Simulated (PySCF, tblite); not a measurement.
# SiH2O: diradical character, part 2 of 3

tblite 0.8.0 and PySCF 2.14.0. Atoms count from 0.

### 8 Diradical character: M06/def2-TZVP, geometry of multiplicity 3

The job: settings as JSON, then the geometry in Å.

```
{"job": {"kind": "bs", "xc": "M06", "basis": "def2-TZVP", "rks": true, "grid": 2}, "charge": 0, "high_spin_multiplicity": 3}
Si     0.636423     0.523727    -0.260067
O     -0.897434     0.190109     0.324935
H      1.746234    -0.399957     0.166313
H     -1.464654    -0.304333    -0.276989
```

Method: M06/def2-TZVP high-spin, broken-symmetry and restricted single points, gas phase.

Standard output:

```text
high-spin state, multiplicity 3
final grid: 33880 points
cycle   1  E = -365.8265933442  dE = -1.858e-02  |g| = 7.395e-02  |ddm| = 3.056e-01
cycle   2  E = -365.8284950013  dE = -1.902e-03  |g| = 6.401e-02  |ddm| = 2.180e-01
cycle   3  E = -365.8306087609  dE = -2.114e-03  |g| = 2.969e-02  |ddm| = 7.564e-02
cycle   4  E = -365.8308778443  dE = -2.691e-04  |g| = 7.334e-03  |ddm| = 1.701e-02
cycle   5  E = -365.8309073303  dE = -2.949e-05  |g| = 1.646e-03  |ddm| = 9.433e-03
cycle   6  E = -365.8309089227  dE = -1.592e-06  |g| = 2.335e-04  |ddm| = 2.838e-03
cycle   7  E = -365.8309089813  dE = -5.852e-08  |g| = 5.573e-05  |ddm| = 5.066e-04
cycle   8  E = -365.8309089841  dE = -2.794e-09  |g| = 1.896e-05  |ddm| = 1.374e-04
converged SCF energy = -365.8309089841

broken-symmetry state, M_S = 0, start: spins of the second site flipped
final grid: 33880 points
cycle   1  E = -365.8588581258  dE = -3.948e-02  |g| = 5.804e-02  |ddm| = 5.116e-01
cycle   2  E = -365.8667136941  dE = -7.856e-03  |g| = 3.745e-02  |ddm| = 1.913e-01
cycle   3  E = -365.8689000733  dE = -2.186e-03  |g| = 3.025e-02  |ddm| = 8.627e-02
cycle   4  E = -365.8707429754  dE = -1.843e-03  |g| = 1.451e-02  |ddm| = 8.479e-02
cycle   5  E = -365.8726529725  dE = -1.910e-03  |g| = 8.663e-03  |ddm| = 1.383e-01
cycle   6  E = -365.8732838824  dE = -6.309e-04  |g| = 5.869e-03  |ddm| = 7.028e-02
cycle   7  E = -365.8737539442  dE = -4.701e-04  |g| = 3.295e-03  |ddm| = 8.406e-02
cycle   8  E = -365.8739011522  dE = -1.472e-04  |g| = 2.115e-03  |ddm| = 5.422e-02
cycle   9  E = -365.8739327388  dE = -3.159e-05  |g| = 7.442e-04  |ddm| = 2.587e-02
cycle  10  E = -365.8739379467  dE = -5.208e-06  |g| = 3.286e-04  |ddm| = 1.207e-02
cycle  11  E = -365.8739384064  dE = -4.597e-07  |g| = 1.472e-04  |ddm| = 3.729e-03
cycle  12  E = -365.8739384377  dE = -3.128e-08  |g| = 6.007e-05  |ddm| = 1.262e-03
cycle  13  E = -365.8739384404  dE = -2.724e-09  |g| = 1.578e-05  |ddm| = 2.087e-04
converged SCF energy = -365.8739384404

<S^2> high spin = 2.0017, broken symmetry = 0.0000
E(HS) - E(BS) = 9443.87 cm-1
J_noodleman = -9443.87 cm-1
J_unprojected = -4721.94 cm-1
J_yamaguchi = -4717.94 cm-1

restricted closed-shell singlet
final grid: 33880 points
cycle   1  E = -365.8723847819  dE = -6.518e-03  |g| = 8.936e-02  |ddm| = 4.091e-01
cycle   2  E = -365.8714894331  dE =  8.953e-04  |g| = 1.192e-01  |ddm| = 1.326e-01
cycle   3  E = -365.8738697296  dE = -2.380e-03  |g| = 1.805e-02  |ddm| = 6.740e-02
cycle   4  E = -365.8739380970  dE = -6.837e-05  |g| = 1.199e-03  |ddm| = 1.499e-02
cycle   5  E = -365.8739384054  dE = -3.083e-07  |g| = 3.004e-04  |ddm| = 1.709e-03
cycle   6  E = -365.8739384349  dE = -2.954e-08  |g| = 1.235e-04  |ddm| = 6.403e-04
cycle   7  E = -365.8739384403  dE = -5.424e-09  |g| = 2.165e-05  |ddm| = 1.666e-04
converged SCF energy = -365.8739384403
```

It took 7.9 s on 1 thread of Arm Neoverse V2, shared host; peak memory 0.31 GiB.

The broken-symmetry state collapsed to a closed shell, so its J has no meaning.

From this job:

| quantity | value |
| --- | --- |
| closed shell less high spin | -27.0 kcal/mol |

### 9 Diradical character: CASSCF and SC-NEVPT2/6-31+G* (2,2), geometry of multiplicity 3

The job: settings as JSON, then the geometry in Å.

```
{"job": {"kind": "cas", "basis": "6-31+G*", "active": "natural", "max": 8, "x2c": false, "conv": 0.003, "fc": false}, "charge": 0, "high_spin_multiplicity": 3}
Si     0.636423     0.523727    -0.260067
O     -0.897434     0.190109     0.324935
H      1.746234    -0.399957     0.166313
H     -1.464654    -0.304333    -0.276989
```

Method: CASSCF and SC-NEVPT2/6-31+G* spin states, gas phase.

Standard output:

```text
start orbitals: natural orbitals of the high-spin HF determinant (converged)
active space: 2 electrons in 2 orbitals, 11 closed; orbitals optimised for multiplicities 3 1
macro   0  E = -364.8941097992  dE =  0.000e+00  |g| = 1.182e-01
macro   1  E = -364.8967722741  dE = -2.662e-03  |g| = 3.138e-02
macro   2  E = -364.8970848896  dE = -3.126e-04  |g| = 1.088e-02
macro   3  E = -364.8971081658  dE = -2.328e-05  |g| = 6.340e-03
macro   4  E = -364.8971144036  dE = -6.238e-06  |g| = 2.150e-03
CASSCF converged, mean energy = -364.8971144036
2S+1 = 3  root 0  E(CAS) = -364.88356625  E(NEVPT2) = -365.13313771  occupations 1.000 1.000
2S+1 = 1  root 0  E(CAS) = -364.91066256  E(NEVPT2) = -365.16478077  occupations 1.881 0.119
2S+1 = 1  root 1  E(CAS) = -364.76610906  E(NEVPT2) = -365.06969968  occupations 1.019 0.981
2S+1 = 1  root 2  E(CAS) = -364.66269646  E(NEVPT2) = -364.96251293  occupations 1.881 0.119
D(spin-spin) = -0.2086 cm-1, E/D = 0.221
D(spin-orbit) = -0.1849 cm-1, D(total) = 0.1362 cm-1, E/D = 0.238
```

Run time: 0.4 s. Hardware: 1 thread of Arm Neoverse V2, shared host; peak memory 0.32 GiB.

In short:

| quantity | value |
| --- | --- |
| low less high spin (NEVPT2) | -19.9 kcal/mol |
| diradical index y0 | 0.12 |
| zero-field D | 0.136 cm⁻¹ |

### 10 Diradical character: CASSCF and SC-NEVPT2/def2-TZVP, X2C (2,2), geometry of multiplicity 3

The job: settings as JSON, then the geometry in Å.

```
{"job": {"kind": "cas", "basis": "def2-TZVP", "active": "magnetic", "orbitals": "high", "x2c": true}, "charge": 0, "high_spin_multiplicity": 3}
Si     0.636423     0.523727    -0.260067
O     -0.897434     0.190109     0.324935
H      1.746234    -0.399957     0.166313
H     -1.464654    -0.304333    -0.276989
```

Method: CASSCF and SC-NEVPT2/def2-TZVP spin states, scalar X2C, gas phase.

Standard output:

```text
start orbitals: natural orbitals of the high-spin HF determinant (converged)
active space: 2 electrons in 2 orbitals, 11 closed; orbitals optimised for multiplicities 3
macro   0  E = -365.5467903864  dE =  0.000e+00  |g| = 1.416e-02
macro   1  E = -365.5468676751  dE = -7.729e-05  |g| = 6.642e-03
macro   2  E = -365.5468974378  dE = -2.976e-05  |g| = 3.145e-03
macro   3  E = -365.5468994100  dE = -1.972e-06  |g| = 1.713e-03
macro   4  E = -365.5468998825  dE = -4.725e-07  |g| = 7.683e-04
macro   5  E = -365.5468999344  dE = -5.193e-08  |g| = 1.715e-04
CASSCF converged, mean energy = -365.5468999344
2S+1 = 3  root 0  E(CAS) = -365.54689993  E(NEVPT2) = -365.86539875  occupations 1.000 1.000
2S+1 = 1  root 0  E(CAS) = -365.56418622  E(NEVPT2) = -365.89862699  occupations 1.870 0.130
2S+1 = 1  root 1  E(CAS) = -365.43108063  E(NEVPT2) = -365.80942166  occupations 1.009 0.991
2S+1 = 1  root 2  E(CAS) = -365.32913037  E(NEVPT2) = -365.70400443  occupations 1.870 0.130
D(spin-spin) = -0.2128 cm-1, E/D = 0.233
D(spin-orbit) = -0.1469 cm-1, D(total) = -0.1395 cm-1, E/D = 0.244
```

Wall time 1.1 s (1 thread of Arm Neoverse V2, shared host); peak memory 0.32 GiB.

J and the spin gap of this run are not to be taken as properties: the orbitals were optimised for multiplicity 3 alone, so the other state lies too high.

### 11 Diradical character: CASSCF and SC-NEVPT2/def2-TZVP (2,2), geometry of multiplicity 3

The job: settings as JSON, then the geometry in Å.

```
{"job": {"kind": "cas", "basis": "def2-TZVP", "active": "empty", "max_cycle": 11}, "charge": 0, "high_spin_multiplicity": 3}
Si     0.636423     0.523727    -0.260067
O     -0.897434     0.190109     0.324935
H      1.746234    -0.399957     0.166313
H     -1.464654    -0.304333    -0.276989
```

Method: CASSCF and SC-NEVPT2/def2-TZVP spin states, gas phase.

Standard output:

```text
start orbitals: natural orbitals of the high-spin HF determinant (converged)
active space: 2 electrons in 2 orbitals, 11 closed; orbitals optimised for multiplicities 3 1
macro   0  E = -364.4226646086  dE =  0.000e+00  |g| = 6.860e-01
macro   1  E = -364.5451964864  dE = -1.225e-01  |g| = 4.472e-01
macro   2  E = -364.6042880375  dE = -5.909e-02  |g| = 7.948e-01
macro   3  E = -364.7691174811  dE = -1.648e-01  |g| = 4.118e-01
macro   4  E = -364.8360864896  dE = -6.697e-02  |g| = 5.405e-01
macro   5  E = -364.8595622281  dE = -2.348e-02  |g| = 4.000e-01
macro   6  E = -364.8796737341  dE = -2.011e-02  |g| = 1.787e-01
macro   7  E = -364.8992816666  dE = -1.961e-02  |g| = 1.546e-01
macro   8  E = -364.9191019795  dE = -1.982e-02  |g| = 8.978e-02
macro   9  E = -364.9418447658  dE = -2.274e-02  |g| = 2.162e-01
macro  10  E = -364.9457697718  dE = -3.925e-03  |g| = 4.059e-01
macro  11  E = -364.9630001735  dE = -1.723e-02  |g| = 1.461e-01
CASSCF not converged, mean energy = -364.9630001735
2S+1 = 3  root 0  E(CAS) = -364.94717058  E(NEVPT2) = -365.27088420  occupations 1.000 1.000
2S+1 = 1  root 0  E(CAS) = -364.97882976  E(NEVPT2) = -365.30899845  occupations 1.878 0.122
2S+1 = 1  root 1  E(CAS) = -364.82732577  E(NEVPT2) = -365.21340252  occupations 1.148 0.852
2S+1 = 1  root 2  E(CAS) = -364.72574944  E(NEVPT2) = -365.10846292  occupations 1.884 0.116
```

Run time: 0.8 s. Hardware: 1 thread of Arm Neoverse V2, shared host; peak memory 0.32 GiB.

**Diagnosis.** The input is at fault (active space started from empty orbitals), so numbers printed on the way are no properties; the log names what stopped the run.

### 12 Diradical character: CASSCF and SC-NEVPT2/def2-TZVP (2,2), geometry of multiplicity 1

The job: settings as JSON, then the geometry in Å.

```
{"job": {"kind": "cas", "basis": "def2-TZVP", "active": "magnetic"}, "charge": 0, "high_spin_multiplicity": 3}
Si     0.624653     0.519445    -0.437487
O     -0.710282    -0.273706     0.188121
H      1.651586    -0.295383     0.364432
H     -1.545387     0.059190    -0.160873
```

Level: CASSCF and SC-NEVPT2/def2-TZVP spin states, gas phase.

Standard output:

```text
start orbitals: natural orbitals of the high-spin HF determinant (converged)
active space: 2 electrons in 2 orbitals, 11 closed; orbitals optimised for multiplicities 3 1
macro   0  E = -364.9686020902  dE =  0.000e+00  |g| = 1.285e-01
macro   1  E = -364.9712747880  dE = -2.673e-03  |g| = 3.581e-02
macro   2  E = -364.9717340425  dE = -4.593e-04  |g| = 1.742e-02
macro   3  E = -364.9717893783  dE = -5.534e-05  |g| = 9.467e-03
macro   4  E = -364.9718041308  dE = -1.475e-05  |g| = 4.158e-03
macro   5  E = -364.9718059908  dE = -1.860e-06  |g| = 1.129e-03
macro   6  E = -364.9718061766  dE = -1.858e-07  |g| = 3.093e-04
macro   7  E = -364.9718061977  dE = -2.118e-08  |g| = 1.178e-04
CASSCF converged, mean energy = -364.9718061977
2S+1 = 3  root 0  E(CAS) = -364.93920573  E(NEVPT2) = -365.25873144  occupations 1.000 1.000
2S+1 = 1  root 0  E(CAS) = -365.00440666  E(NEVPT2) = -365.33254005  occupations 1.909 0.091
2S+1 = 1  root 1  E(CAS) = -364.80261264  E(NEVPT2) = -365.19515042  occupations 1.000 1.000
2S+1 = 1  root 2  E(CAS) = -364.67717615  E(NEVPT2) = -365.06224478  occupations 1.909 0.091
D(spin-spin) = -0.2558 cm-1, E/D = 0.148
D(spin-orbit) = -0.0166 cm-1, D(total) = -0.2475 cm-1, E/D = 0.121
```

Wall time 1 s (1 thread of Arm Neoverse V2, shared host); peak memory 0.32 GiB.

In short:

| quantity | value |
| --- | --- |
| low less high spin (NEVPT2) | -46.3 kcal/mol |
| diradical index y0 | 0.09 |
| zero-field D | -0.247 cm⁻¹ |

### 13 Diradical character: HF/def2-TZVP, geometry of multiplicity 1

The job: settings as JSON, then the geometry in Å.

```
{"job": {"kind": "bs", "xc": "HF", "basis": "def2-TZVP", "rks": true, "grid": 1}, "charge": 0, "high_spin_multiplicity": 3}
Si     0.624653     0.519445    -0.437487
O     -0.710282    -0.273706     0.188121
H      1.651586    -0.295383     0.364432
H     -1.545387     0.059190    -0.160873
```

Method: HF/def2-TZVP high-spin, broken-symmetry and restricted single points, gas phase.

Standard output:

```text
high-spin state, multiplicity 3
final grid: 33880 points
cycle   1  E = -364.8647357103  dE = -5.935e-02  |g| = 3.663e-01  |ddm| = 1.195e+00
cycle   2  E = -364.9155998604  dE = -5.086e-02  |g| = 2.450e-01  |ddm| = 3.914e-01
cycle   3  E = -364.9391754760  dE = -2.358e-02  |g| = 4.757e-02  |ddm| = 1.341e-01
cycle   4  E = -364.9429901489  dE = -3.815e-03  |g| = 1.907e-02  |ddm| = 1.014e-01
cycle   5  E = -364.9440426612  dE = -1.053e-03  |g| = 9.151e-03  |ddm| = 5.679e-02
cycle   6  E = -364.9443387921  dE = -2.961e-04  |g| = 4.828e-03  |ddm| = 2.910e-02
cycle   7  E = -364.9444280923  dE = -8.930e-05  |g| = 2.332e-03  |ddm| = 1.691e-02
cycle   8  E = -364.9444503687  dE = -2.228e-05  |g| = 8.814e-04  |ddm| = 9.734e-03
cycle   9  E = -364.9444533772  dE = -3.008e-06  |g| = 2.891e-04  |ddm| = 3.860e-03
cycle  10  E = -364.9444536547  dE = -2.775e-07  |g| = 9.627e-05  |ddm| = 1.260e-03
cycle  11  E = -364.9444536788  dE = -2.416e-08  |g| = 3.856e-05  |ddm| = 3.281e-04
cycle  12  E = -364.9444536823  dE = -3.502e-09  |g| = 1.670e-05  |ddm| = 9.269e-05
converged SCF energy = -364.9444536823

broken-symmetry state, M_S = 0, start: spins of the second site flipped
final grid: 16536 points
cycle   1  E = -364.9665588974  dE = -4.328e-02  |g| = 6.551e-02  |ddm| = 2.853e-01
cycle   2  E = -364.9799827797  dE = -1.342e-02  |g| = 4.012e-02  |ddm| = 1.442e-01
cycle   3  E = -364.9887867970  dE = -8.804e-03  |g| = 2.055e-02  |ddm| = 1.743e-01
cycle   4  E = -364.9911059856  dE = -2.319e-03  |g| = 1.214e-02  |ddm| = 9.255e-02
cycle   5  E = -364.9921011185  dE = -9.951e-04  |g| = 6.061e-03  |ddm| = 8.041e-02
cycle   6  E = -364.9923469149  dE = -2.458e-04  |g| = 2.932e-03  |ddm| = 4.296e-02
cycle   7  E = -364.9924242532  dE = -7.734e-05  |g| = 1.511e-03  |ddm| = 2.722e-02
cycle   8  E = -364.9924498459  dE = -2.559e-05  |g| = 5.152e-04  |ddm| = 2.152e-02
cycle   9  E = -364.9924520964  dE = -2.251e-06  |g| = 1.472e-04  |ddm| = 7.882e-03
cycle  10  E = -364.9924521460  dE = -4.956e-08  |g| = 6.622e-05  |ddm| = 8.911e-04
cycle  11  E = -364.9924521710  dE = -2.500e-08  |g| = 2.485e-05  |ddm| = 4.328e-04
cycle  12  E = -364.9924521757  dE = -4.716e-09  |g| = 5.947e-06  |ddm| = 3.760e-04
converged SCF energy = -364.9924521757

<S^2> high spin = 2.0076, broken symmetry = 0.1987
E(HS) - E(BS) = 10534.45 cm-1
J_noodleman = -10534.45 cm-1
J_unprojected = -5267.23 cm-1
J_yamaguchi = -5823.71 cm-1

restricted closed-shell singlet
final grid: 16536 points
cycle   1  E = -364.9907834130  dE = -7.797e-03  |g| = 3.320e-02  |ddm| = 3.169e-01
cycle   2  E = -364.9914364424  dE = -6.530e-04  |g| = 1.376e-02  |ddm| = 6.969e-02
cycle   3  E = -364.9915659377  dE = -1.295e-04  |g| = 6.236e-03  |ddm| = 2.497e-02
cycle   4  E = -364.9915889896  dE = -2.305e-05  |g| = 2.564e-03  |ddm| = 8.867e-03
cycle   5  E = -364.9915923168  dE = -3.327e-06  |g| = 6.488e-04  |ddm| = 3.597e-03
cycle   6  E = -364.9915926529  dE = -3.361e-07  |g| = 1.326e-04  |ddm| = 1.516e-03
cycle   7  E = -364.9915926705  dE = -1.761e-08  |g| = 3.341e-05  |ddm| = 3.279e-04
cycle   8  E = -364.9915926718  dE = -1.332e-09  |g| = 1.091e-05  |ddm| = 1.180e-04
converged SCF energy = -364.9915926718
```

It took 0.6 s on 1 thread of Arm Neoverse V2, shared host; peak memory 0.32 GiB.

J and the spin gap of this run are not to be taken as properties: the broken-symmetry state has ⟨S²⟩ 0.20 where antiparallel sites give about 1.0, so the electrons meant to stay apart are largely paired.

From this job:

| quantity | value |
| --- | --- |
| closed shell less high spin | -29.6 kcal/mol |

(Continued in part 3 of 3.)
